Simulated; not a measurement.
# Si–AlH$_{2}$, quartet along the scale of all distances

Starting geometry (PBE0/def2-TZVP stationary point for this spin, not checked as a minimum):

```yaml
atoms:
  - { symbol: Si, position_ang: [0.0000, 0.0000, 1.2493] }
  - { symbol: Al, position_ang: [0.0000, 0.0000, -1.1594] }
  - { symbol: H, position_ang: [0.0000, 1.4055, -1.8880] }
  - { symbol: H, position_ang: [0.0000, -1.4055, -1.8880] }
```

From there all distances are scaled together; atoms are numbered as listed. Energies are in kJ/mol, counted from the starting geometry at the same level.

Basis 6-31G. Correlated methods freeze the noble-gas cores. Prefix R: restricted or restricted open-shell reference; prefix U: unrestricted. Active spaces: valence = (9e, 10o) chosen from the atoms' valence shells.

Unrestricted rows (U) aren't spin-pure: their determinants' ⟨S²⟩ exceeds S(S+1) by up to 0.78, so they mix in states of higher spin. Runs in a small pair space aren't shown, since their orbitals change along the scan. A value is left out where its run failed or describes another state than the reference as far as symmetry and spin tell, or, spin-broken singlets apart, can't be checked. The reference follows the lowest state, whose symmetry changes from A2 to B1 between 1.716 and 2.024.

Full CI is exact within this basis and frozen core; it isn't the basis-set limit. The frozen core follows each run's orbitals, which can shift R against U totals by a few meV.

```tsv
scale of all distances	full CI	error UHF	error UMP2	error UCCSD(T)	error UCCSDT	error CASSCF (valence space)	error NEVPT2 (valence space)
0.896	114.4	-12.5	-6.9	-0.5	-0.1	1.2	0.6
1.000	0.0	0.0	0.0	0.0	0.0	0.0	0.0
1.113	25.1	20.5	11.7	0.9	0.1	-0.7	-0.4
1.311	186.7	53.3	43.8	3.5	0.4	-0.6	0.1
1.480	310.8	47.8	63.2	5.2	0.7	-2.8	1.4
1.716	413.0	–	55.6	2.7	0.2	-8.2	0.9
2.024	480.9	-13.3	31.3	0.7	0.0	-12.2	1.0
2.352	–	–	–	–	–	–	–
```

Errors are those of relative energies. In total energy the starting point itself misses full CI by: UHF 200.5, UMP2 64.1, UCCSD(T) 2.0, UCCSDT 0.2, CASSCF (valence space) 67.3, NEVPT2 (valence space) 20.4 kJ/mol.

Spread of the error over the points with a reference, to 2.024 (largest less smallest): UCCSDT 0.8, NEVPT2 (valence space) 1.8, UCCSD(T) 5.7, CASSCF (valence space) 13.4, UHF 66.6 (6 of 7 points), UMP2 70.1 kJ/mol.

Going outwards, the relative energy of UMP2 first misses by more than 4.2 kJ/mol (1 kcal/mol) at 1.113.

Going outwards, the relative energy of UCCSD(T) first misses by more than 4.2 kJ/mol (1 kcal/mol) at 1.480.

Run times: 169 timed runs behind this (inputs of 4 atoms; 3 unconverged or failed) lasted 0.45 s to 35 min of wall time each (median 9 s), on one thread of Arm Neoverse N1. Among them: PBE0/6-31G (8 runs), 1.8 to 44 s each; CCSD(T)/6-31G (16 runs), 1.1 to 59 s each; PBE/6-31G (8 runs), 1.4 to 48 s each. Launch command: `dft run in.yaml --threads 1 --pin off --events-out ev --progress --plain --max-ram 2393MiB`. This isn't a like-for-like benchmark. The hosts were shared, so the times are rough. The program was a development build.
